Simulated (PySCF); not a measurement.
Compound: 1,1-dichloropropane, C₃H₆Cl₂.
SMILES: `CCC(Cl)Cl`

Torsions of this conformer, `[CH3:1][CH2:2][CH:3]([Cl:4])[Cl:5]`: C1–C2–C3–Cl4 -62°.

The closed-shell ground state was solved at several levels (PySCF, density fitting, gas phase, non-relativistic). Geometry: PBE0-D3(BJ)/def2-SVP, one conformer, isolated molecule.

```json
{"level": "LDA/def2-SVPD", "basis functions": "162", "total energy (Eh)": "-1033.9065", "HOMO (eV)": "-7.39", "LUMO (eV)": "-1.31", "gap (eV)": "6.08", "dipole (D)": "2.12"}
{"level": "PBE0/def2-TZVP", "basis functions": "203", "total energy (Eh)": "-1037.9581", "HOMO (eV)": "-8.58", "LUMO (eV)": "0.12", "gap (eV)": "8.70", "dipole (D)": "2.08"}
{"level": "PBE0/def2-SVP", "basis functions": "108", "total energy (Eh)": "-1037.5135", "HOMO (eV)": "-8.42", "LUMO (eV)": "0.71", "gap (eV)": "9.13", "dipole (D)": "1.98"}
{"level": "HF/def2-SVPD", "basis functions": "162", "total energy (Eh)": "-1035.7370", "HOMO (eV)": "-11.99", "LUMO (eV)": "2.57", "gap (eV)": "14.56", "dipole (D)": "2.28"}
{"level": "PBE0/aug-cc-pVDZ", "basis functions": "177", "total energy (Eh)": "-1037.9162", "HOMO (eV)": "-8.63", "LUMO (eV)": "-0.16", "gap (eV)": "8.47", "dipole (D)": "2.14"}
{"level": "PBE0/def2-SVPD", "basis functions": "162", "total energy (Eh)": "-1037.5352", "HOMO (eV)": "-8.70", "LUMO (eV)": "-0.12", "gap (eV)": "8.58", "dipole (D)": "2.15"}
{"level": "PBE/pcSseg-2", "basis functions": "278", "total energy (Eh)": "-1037.8893", "HOMO (eV)": "-7.23", "LUMO (eV)": "-1.09", "gap (eV)": "6.14", "dipole (D)": "2.08"}
{"level": "wB97X-D/def2-SVPD", "basis functions": "162", "total energy (Eh)": "-1037.9388", "HOMO (eV)": "-10.59", "LUMO (eV)": "1.64", "gap (eV)": "12.23", "dipole (D)": "2.19"}
{"level": "PBE0/6-31G*", "basis functions": "90", "total energy (Eh)": "-1037.8471", "HOMO (eV)": "-8.55", "LUMO (eV)": "0.21", "gap (eV)": "8.76", "dipole (D)": "2.25"}
```

Problem. Estimate the row for B3LYP/def2-SVPD, a basis of 162 functions; the other rows only guide the guess.

Solution. Total energy -1038.0095 Eh, HOMO -8.43 eV, LUMO -0.40 eV, gap 8.03 eV, dipole 2.12 D.

Problem. Over all these levels, which gives the widest orbital gap and which the narrowest?

Solution. HF/def2-SVPD (Hartree–Fock, all exact exchange) has the widest, 14.56 eV, and LDA/def2-SVPD (LDA) the narrowest, 6.08 eV. The two share the basis. From the narrowest to the widest the HOMO moves by -4.60 eV and the LUMO by +3.88 eV.

Problem. How much does the basis alone move the frontier levels among the 5 PBE0 rows?

Solution. The HOMO by 0.28 eV and the LUMO by 0.87 eV. By rising basis size (HOMO, LUMO in eV): 6-31G* -8.55, 0.21; def2-SVP -8.42, 0.71; def2-SVPD -8.70, -0.12; aug-cc-pVDZ -8.63, -0.16; def2-TZVP -8.58, 0.12.

Problem. In the def2-SVPD basis, how does the gap go with the fixed share of exact exchange?

Solution. LDA (0 %) 6.08 eV; B3LYP (20 %) 8.03 eV; PBE0 (25 %) 8.58 eV; HF (100 %) 14.56 eV. Each rise in the share widens the gap here.

Problem. How far do the dipole and the HOMO energy spread over the levels?

Solution. The dipole runs from 1.98 to 2.28 D (mean 2.14 D) and the HOMO from -11.99 to -7.23 eV.

Note: wB97X-D ran without an empirical dispersion term, which enters the total energy and its gradient alone.

Time and hardware: 10 timed runs behind this (inputs of 11 atoms) took 7.1 s to 1.7 min of wall time each (median 34 s), on one thread of various Arm Neoverse and Intel Xeon processors. Among them: TDDFT PBE0/6-31G*, 7.1 s; TDDFT PBE0/aug-cc-pVDZ, 19 s; TDDFT PBE0/def2-TZVP, 24 s; PBE/pcSseg-2 NMR shielding, 43 s; TDDFT LDA/def2-SVPD, 73 s; TDDFT wB97X-D/def2-SVPD, 1.7 min. Each time covers all that its run computed. The hosts were shared with other jobs, which can slow a run.
